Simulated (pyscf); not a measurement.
Single points on ωB97X-D3(BJ)/def2-SVP structures (PySCF, gas phase).

Estimate the classical barrier height and the reaction energy of O=Cr(=O)(SH)–Cl + hydrogen chloride (HCl) → O=Cr(=O)(Cl)–Cl + H₂S at ωB97M-D3(BJ)/def2-TZVP. The step runs on the singlet surface, breaks Cr–S, Cl–H and forms Cl–Cr, H–S; take the separated reactants as zero.

ΔE‡ = 80.0 kJ/mol, ΔE = -8.1 kJ/mol. Zero-point energy shifts the barrier by -1.0 kJ/mol. It is a four-centre exchange, with an imaginary mode of 507i cm⁻¹. This is the saddle that the search found; another between the same sides may lie lower.
